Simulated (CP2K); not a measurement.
# C3H7NO (N-ethylformamide) at PM6

What is the vertical electron affinity of C3H7NO (N-ethylformamide) at PM6? 

The results are computed with CP2K 2026.2.

3 further runs of the same task are left out: 1 that didn't finish, 2 set aside as unsound or not needed.

### 1 The structure to begin with

C3H7NO: 12 atoms, total charge 0, spin state singlet. As SMILES, `CCNC=O`. The shape is that of a GFN2-xTB optimisation. This is one conformer, not always the lowest.

Bond lengths: C1–C2 1.525 Å, C2–N3 1.448 Å, N3–C4 1.344 Å, C4–O5 1.205 Å, C1–H6 1.086 Å, C1–H7 1.087 Å, C1–H8 1.088 Å, C2–H9 1.094 Å, C2–H10 1.092 Å, N3–H11 1.007 Å, C4–H12 1.107 Å. Some angles: C1–C2–N3 111.7°, C2–N3–C4 122.6°, N3–C4–O5 125.6°, C1–C2–H9 110.1°, C1–C2–H10 110.5°, N3–C2–H9 109.2°, N3–C2–H10 106.2°, C2–C1–H6 109.8°, C2–C1–H7 110.3°, C2–C1–H8 110.7°.

### 2 Energy and forces at PM6

The input, molecule.pdb:

```
HETATM    1 C    MOL A   1      -0.955   0.325   1.238  1.00  0.00           C
HETATM    2 C    MOL A   1       0.399   0.321   0.537  1.00  0.00           C
HETATM    3 N    MOL A   1       0.449  -0.662  -0.525  1.00  0.00           N
HETATM    4 C    MOL A   1       0.588  -0.325  -1.819  1.00  0.00           C
HETATM    5 O    MOL A   1       0.730   0.795  -2.241  1.00  0.00           O
HETATM    6 H    MOL A   1      -0.965   1.082   2.016  1.00  0.00           H
HETATM    7 H    MOL A   1      -1.747   0.545   0.527  1.00  0.00           H
HETATM    8 H    MOL A   1      -1.154  -0.643   1.694  1.00  0.00           H
HETATM    9 H    MOL A   1       1.196   0.114   1.258  1.00  0.00           H
HETATM   10 H    MOL A   1       0.589   1.288   0.066  1.00  0.00           H
HETATM   11 H    MOL A   1       0.301  -1.625  -0.271  1.00  0.00           H
HETATM   12 H    MOL A   1       0.569  -1.214  -2.479  1.00  0.00           H
END
```

The input, molecule.inp:

```
&GLOBAL
  PROJECT molecule
  RUN_TYPE ENERGY_FORCE
  PRINT_LEVEL MEDIUM
&END GLOBAL

&FORCE_EVAL
  METHOD Quickstep
  &DFT
    CHARGE 0
    MULTIPLICITY 1
    &QS
      METHOD PM6
      EPS_DEFAULT 1.0E-10
      &SE
        &COULOMB
          CUTOFF [angstrom] 50
          RC_RANGE [angstrom] 0
        &END COULOMB
        &EXCHANGE
          CUTOFF [angstrom] 50
          RC_RANGE [angstrom] 0
        &END EXCHANGE
      &END SE
    &END QS
    &POISSON
      PERIODIC NONE
      POISSON_SOLVER ANALYTIC
    &END POISSON
    &SCF
      SCF_GUESS ATOMIC
      EPS_SCF 1.0E-07
      MAX_SCF 100
      ADDED_MOS 2
      &DIAGONALIZATION
        ALGORITHM STANDARD
      &END DIAGONALIZATION
      &MIXING
        METHOD DIRECT_P_MIXING
        ALPHA 0.4
      &END MIXING
    &END SCF
    &PRINT
      &MOMENTS
        PERIODIC F
        REFERENCE COM
        MAX_MOMENT 1
      &END MOMENTS
      &MO ON
        ENERGIES T
        OCCUPATION_NUMBERS T
        NDIGITS 6
        &EACH
          QS_SCF 0
        &END EACH
        ADD_LAST NUMERIC
      &END MO
      &HIRSHFELD OFF
      &END HIRSHFELD
    &END PRINT
  &END DFT
  &SUBSYS
    &CELL
      ABC [angstrom] 14.9 14.9 16.5
      PERIODIC NONE
    &END CELL
    &TOPOLOGY
      COORD_FILE_NAME molecule.pdb
      COORD_FILE_FORMAT PDB
      CONN_FILE_FORMAT OFF
      &CENTER_COORDINATES
      &END CENTER_COORDINATES
    &END TOPOLOGY
  &END SUBSYS
  &PRINT
    &FORCES ON
    &END FORCES
  &END PRINT
&END FORCE_EVAL
```

Started as:

```console
$ OMP_NUM_THREADS=1 cp2k.psmp molecule.inp > molecule.out
```

The log of the run:

```text
CP2K| version string:                                       CP2K version 2026.2
[...]
 GLOBAL| Method name                                                        CP2K
[...]
 GLOBAL| Run type                                                   ENERGY_FORCE
[...]
                             - Atoms:                                         12
[...]
                             - Spherical basis functions:                     27
[...]
 Number of electrons:                                                         30
[...]
     1 P_Mix/Diag. 0.40E+00    0.0     0.77422758       -25.9359014293 -2.59E+01
[...]
    19 DIIS/Diag.  0.58E-07    0.0     0.00000008       -34.3182935254 -1.78E-13
  *** SCF run converged in    19 steps ***
  Core-core repulsion energy [eV]:                           2365.59613788581828
  Core Hamiltonian energy [eV]:                             -1521.43319670305391
  Two-electron integral energy [eV]:                        -3556.02239920661486
  Electronic energy [eV]:                                   -3299.44439630636134
  Total energy [eV]:                                         -933.84825842054329
  Atomic reference energy [eV]:                               931.94194259010146
  Heat of formation [kcal/mol]:                               -43.96069087360567
[...]
 SE_DIPOLE| Moment [Debye]          0.81015180       3.11761900      -2.65228964
 SE_DIPOLE| Derivative [a.u.]       0.00000000       0.00000000       0.00000000
 ENERGY| Total FORCE_EVAL ( QS ) energy [hartree]            -34.318293525360183
 FORCES| Atomic forces [hartree/bohr]
 FORCES|   Atom     x               y               z               |f|
 FORCES|      1  3.77907536E-03 -2.43501813E-03 -7.67588508E-04   4.56069249E-03
 FORCES|      2 -4.57085749E-03  8.41083053E-03  1.42324503E-02   1.71521850E-02
 FORCES|      3 -2.67960092E-03 -3.01894457E-02  2.79946131E-02   4.12587113E-02
 FORCES|      4  1.07649524E-03 -1.83340257E-02 -4.67289339E-02   5.02084515E-02
 FORCES|      5  3.44264044E-03  2.83755651E-02 -6.56569281E-03   2.93280206E-02
 FORCES|      6 -2.60488917E-03  3.77252874E-03  4.61783276E-03   6.50705772E-03
 FORCES|      7 -6.40587998E-03  1.41987062E-03 -1.63124852E-03   6.76108738E-03
 FORCES|      8 -3.70783906E-03 -2.65738621E-03  3.02347764E-03   5.47276795E-03
 FORCES|      9  8.56804153E-03  4.40339058E-04  7.69455100E-03   1.15243806E-02
 FORCES|     10  3.98629848E-03  1.86057887E-02 -5.17017231E-04   1.90350533E-02
 FORCES|     11 -1.70981177E-03 -5.99749857E-03  4.62370107E-03   7.76350803E-03
 FORCES|     12  8.26327343E-04 -1.41154844E-03 -5.97614496E-03   6.19593370E-03
 FORCES| Sum    -1.24900090E-16 -3.52148866E-16 -1.11716192E-15
[...]
```

Run time: 0.26 s. Hardware: 1 thread of Arm Neoverse V1, shared host.

### 3 The doublet anion

molecule.pdb is that of step 2.

The input, run.inp:

```
&global
  project run
  run_type ENERGY_FORCE
  print_level MEDIUM
&end global

&force_eval
  method Quickstep
  &dft
    charge -1
    multiplicity 2
    lsd T
    &qs
      method PM6
      eps_default 1.0E-10
      &se
        &coulomb
          cutoff [angstrom] 50
          rc_range [angstrom] 0
        &end coulomb
        &exchange
          cutoff [angstrom] 50
          rc_range [angstrom] 0
        &end exchange
      &end se
    &end qs
    &poisson
      periodic NONE
      poisson_solver ANALYTIC
    &end poisson
    &scf
      scf_guess ATOMIC
      eps_scf 1.0E-07
      max_scf 50
      &ot ON
        minimizer DIIS
        preconditioner FULL_ALL
      &end ot
      &outer_scf
        eps_scf 1.0E-07
        max_scf 10
      &end outer_scf
    &end scf
    &print
      &moments
        periodic F
        reference COM
        max_moment 1
      &end moments
      &mo_cubes
        nlumo 3
        nhomo -1
        write_cube F
      &end mo_cubes
      &hirshfeld OFF
      &end hirshfeld
    &end print
  &end dft
  &subsys
    &cell
      abc [angstrom] 14.9 14.9 16.5
      periodic NONE
    &end cell
    &topology
      coord_file_name molecule.pdb
      coord_file_format PDB
      conn_file_format OFF
      &center_coordinates
      &end center_coordinates
    &end topology
  &end subsys
  &print
    &forces ON
    &end forces
  &end print
&end force_eval
```

Started as:

```console
$ OMP_NUM_THREADS=1 cp2k.psmp -i run.inp > run.out 2>&1
```

The log of the run (excerpt; [...] marks lines left out):

```text
CP2K| version string:                                       CP2K version 2026.2
[...]
 GLOBAL| Method name                                                        CP2K
[...]
 GLOBAL| Run type                                                   ENERGY_FORCE
[...]
                             - Atoms:                                         12
[...]
                             - Spherical basis functions:                     27
[...]
 Number of electrons:                                                         16
[...]
     1 OT DIIS     0.15E+00    0.0     0.16226897       -28.1508305391 -2.82E+01
[...]
    15 OT DIIS     0.15E+00    0.0     0.00000007       -34.2904420789 -1.44E-11
  *** SCF run converged in    15 steps ***
  Core-core repulsion energy [eV]:                           2365.59613788581828
  Core Hamiltonian energy [eV]:                             -1557.77794846185270
  Two-electron integral energy [eV]:                        -3481.81714288979038
  Electronic energy [eV]:                                   -3298.68651990674789
  Total energy [eV]:                                         -933.09038202092972
  Atomic reference energy [eV]:                               931.94194259010146
  Heat of formation [kcal/mol]:                               -26.48364452494818
[...]
 SE_DIPOLE| Moment [Debye]          2.22166404       2.22746443      -6.67141335
 SE_DIPOLE| Derivative [a.u.]       0.00000000       0.00000000       0.00000000
 *** WARNING in qs_scf_post_se.F:140 :: Printing of MO cube files not ***
 *** implemented for Semi-Empirical method.                           ***
 ENERGY| Total FORCE_EVAL ( QS ) energy [hartree]            -34.290442078936437
[...]
```

Run time: 1.3 s. Hardware: 1 thread of Arm Neoverse V1, shared host.

### 4 Outcome

Level: PM6.

```
                                                 quantity           value
                             singlet C3H7NO: total energy    -34.31829 Eh
                            singlet C3H7NO: dipole moment          4.17 D
                              singlet C3H7NO: HOMO energy       -10.07 eV
                              singlet C3H7NO: LUMO energy         1.14 eV
                            singlet C3H7NO: HOMO–LUMO gap        11.21 eV
singlet C3H7NO: heat of formation at this unrelaxed shape  -44.0 kcal/mol
                 singlet C3H7NO: largest force on an atom      2.582 eV/Å
                              doublet anion: total energy    -34.29044 Eh
 doublet anion: heat of formation at this unrelaxed shape  -26.5 kcal/mol
                  doublet anion: largest force on an atom      5.512 eV/Å
        vertical electron affinity (to the doublet anion)       -0.758 eV
```

In words: The anion lies 0.76 eV (17.5 kcal/mol) above the neutral: the electron isn't bound at this level. The largest force (singlet C3H7NO) is 2.58 eV/Å: the shape isn't a stationary point for this species at this level.
